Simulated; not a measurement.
Results of RPBE (plane waves, PAW) for chalcopyrite CdSnP₂.

Numerical settings: plane-wave cutoff 520 eV, 8×8×8 k mesh, Fermi–Dirac smearing 0.01 eV, scalar-relativistic PAW data made under PBE.

The volume scan:

| V (Å³/atom) | E − E_lowest (meV/atom) | P (GPa) |
|---|---|---|
| 25.942 | 7.55 | 2.323 |
| 26.482 | 1.82 | 1.097 |
| 27.023 | 0.00 | 0.004 |
| 27.563 | 1.66 | -0.970 |
| 28.103 | 6.42 | -1.837 |

Question: What bulk modulus B0 and pressure derivative B′ does a third-order Birch–Murnaghan fit give?

Answer: V0 = 27.025 Å³/atom, B0 = 51.5 GPa, B′ = 4.8 (fit to the energies at full precision).

Shape and atoms are relaxed at each volume.

Note: the relaxation could not lower the start's symmetry, so the cell can be a saddle point above a distorted one.

Spin–orbit coupling is not included.

Computed values are for the static lattice.
